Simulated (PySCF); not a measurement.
**One shape, several levels: LiH (SMILES [LiH])**

Wanted: a comparison of 6 runs (B3LYP/cc-pVTZ, PBE0/cc-pVTZ, r2SCAN/cc-pVTZ, wB97X/cc-pVTZ, SCS-MP2/cc-pVTZ, CCSD(T)/cc-pVTZ) of LiH. 

Program for the calculation: PySCF 2.14.0.

6 further runs of the same task are left out: 3 that didn't finish, 3 set aside as unsound or not needed.

## Step 1: Starting point

The species is LiH (2 atoms), meant as a singlet with charge 0. As SMILES, `[LiH]`. The Li1–H2 distance was set to 2.872 Å, away from the relaxed value.

## Step 2: A single-point energy at B3LYP/cc-pVTZ (run 1)

File run.py:

```python
from pyscf import gto, dft

mol = gto.M(
    atom=[
    ('Li', (0.000000, 0.000000, -1.276600)),
    ('H', (0.000000, 0.000000, 1.595700)),
],
    max_memory=1860,
    basis='cc-pvtz',
    verbose=3,
    charge=0,
    spin=0,
)

mf = dft.RKS(mol, xc='b3lyp')
mf.conv_tol = 1e-10
mf.grids.level = 5
mf.kernel()
if not mf.converged:
    mf = mf.newton().run(mf.mo_coeff, mf.mo_occ)

e_final = mf.e_tot
print('E = %.10f Eh' % e_final)
```

Command:

```bash
$ OMP_NUM_THREADS=1 python run.py
```

What it wrote:

```text
converged SCF energy = -8.02782258054635
E = -8.0278225805 Eh
```

It took 2.1 s on 1 thread of Arm Neoverse V1, shared host; peak memory 0.23 GiB.

## Step 3: The energy at PBE0/cc-pVTZ (run 2)

File geometry.xyz:

```xyz
2
HLi
Li     0.000000     0.000000    -1.276600
H      0.000000     0.000000     1.595700
```

File calc.py:

```python
from pyscf import gto, dft

system = gto.M(
    atom='geometry.xyz',
    spin=0,
    charge=0,
    verbose=4,
    basis='cc-pvtz',
    max_memory=1860,
)

mf = dft.RKS(system)
mf.xc = 'pbe0'
mf.grids.level = 5
mf.conv_tol = 1e-10
mf.kernel()
if not mf.converged:
    mf = mf.newton().run(mf.mo_coeff, mf.mo_occ)

etot = mf.e_tot
print('E = %.10f Eh' % etot)
```

Command:

```bash
$ OMP_NUM_THREADS=1 python calc.py
```

What it wrote:

```text
PySCF version 2.14.0

[... 69 lines left out ...]
converged SCF energy = -7.99220262791605
E = -7.9922026279 Eh
```

Wall time 1.9 s (1 thread of Arm Neoverse V1, shared host); peak memory 0.23 GiB.

Runs 3 to 4 aren't shown in full; the table further down has their settings and results.

## Step 4: A single-point energy at SCS-MP2/cc-pVTZ (run 5)

File job.py:

```python
from pyscf import gto, scf, mp

system = gto.Mole()
system.atom = '''
Li     0.000000     0.000000    -2.412424
H      0.000000     0.000000     3.015436
'''
system.max_memory = 1860
system.charge = 0
system.unit = 'bohr'
system.basis = 'cc-pvtz'
system.verbose = 4
system.build()

mf = scf.RHF(system)
mf.conv_tol = 1e-10
mf.kernel()
if not mf.converged:
    mf = mf.newton().run(mf.mo_coeff, mf.mo_occ)

pt = mp.MP2(mf).run()
e_tot = mf.e_tot + 1.2 * pt.e_corr_os + pt.e_corr_ss / 3
print('Final energy', e_tot)
```

Command:

```bash
$ OMP_NUM_THREADS=1 python job.py
```

What it wrote:

```text
PySCF version 2.14.0

[... 52 lines left out ...]
converged SCF energy = -7.92327166861394
[... 1 line left out ...]
******** <class 'pyscf.mp.mp2.RMP2'> ********
nocc = 2, nmo = 44
E(RMP2) = -7.96307704994658  E_corr = -0.0398053813326402
E(SCS-RMP2) = -7.97098607210996  E_corr = -0.0477144034960201
E_corr(same-spin) = -6.00624267092838e-05
E_corr(oppo-spin) = -0.0397453189059309
Final energy -7.970986072109961
```

It took 0.85 s on 1 thread of Arm Neoverse V1, shared host; peak memory 0.12 GiB.

## Step 5: The energy at CCSD(T)/cc-pVTZ (run 6)

File input.py:

```python
from pyscf import gto, scf, cc

mol = gto.M(
    atom='Li 0.000000 0.000000 -1.276600; H 0.000000 0.000000 1.595700',
    charge=0,
    verbose=3,
    max_memory=1860,
    basis='cc-pvtz',
    spin=0,
)

myscf = scf.RHF(mol)
myscf.conv_tol = 1e-10
myscf.kernel()
if not myscf.converged:
    myscf = myscf.newton().run(myscf.mo_coeff, myscf.mo_occ)

mycc = cc.CCSD(myscf)
mycc.kernel()
e_t = mycc.ccsd_t()
e_tot = mycc.e_tot + e_t
print('E = %.10f Eh' % e_tot)
```

Command:

```bash
$ OMP_NUM_THREADS=1 python input.py
```

What it wrote:

```text
converged SCF energy = -7.9232716583666
E(CCSD) = -7.979533713762891  E_corr = -0.05626205539629155
CCSD(T) correction = -0.000119680603438741
E = -7.9796533944 Eh
```

It took 1.2 s on 1 thread of Arm Neoverse V1, shared host; peak memory 0.13 GiB.

## Step 6: The series

| run | level | integration grid | frozen core orbitals | energy (Eh) | dipole moment (D) of the reference | HOMO energy (eV) | LUMO energy (eV) | wall time |
| --- | --- | --- | --- | --- | --- | --- | --- | --- |
| 1 | B3LYP/cc-pVTZ | 5 | – | -8.027823 | 7.98 | -4.51 | -2.47 | 2.1 s |
| 2 | PBE0/cc-pVTZ | 5 | – | -7.992203 | 8.19 | -4.59 | -2.20 | 1.9 s |
| 3 | r2SCAN/cc-pVTZ | 5 | – | -8.009812 | 8.27 | -3.85 | -2.27 | 3.6 s |
| 4 | wB97X/cc-pVTZ | 5 | – | -8.014321 | 9.34 | -6.49 | -0.80 | 1.9 s |
| 5 | SCS-MP2/cc-pVTZ | – | 0 | -7.970986 | 9.55 | -6.48 | -0.79 | 0.85 s |
| 6 | CCSD(T)/cc-pVTZ | – | 0 | -7.979653 | 9.55 | -6.48 | -0.79 | 1.2 s |

## Step 7: What came out

```
                                    quantity        value
                         run 6: total energy  -7.97965 Eh
 run 6: dipole moment (Hartree–Fock density)       9.55 D
  run 6: HOMO energy (Hartree–Fock orbitals)     -6.48 eV
  run 6: LUMO energy (Hartree–Fock orbitals)     -0.79 eV
run 6: HOMO–LUMO gap (Hartree–Fock orbitals)      5.69 eV
                   run 6: correlation energy    -56.4 mEh
                       run 6: (T) correction    -0.12 mEh
                        run 6: T1 diagnostic        0.056
```

What this shows: Over runs 1, 2, 3, 4 the dipole moment (its size) runs from 7.98 D (B3LYP/cc-pVTZ) to 9.34 D (wB97X/cc-pVTZ). Over runs 1, 2, 3, 4 the HOMO–LUMO gap runs from 1.57 eV (r2SCAN/cc-pVTZ) to 5.69 eV (wB97X/cc-pVTZ). Totals of different functionals can't be ranked against each other. In run 6 the T1 diagnostic is large, so a single reference may not serve. All runs together took 12 s, the longest 3.6 s.
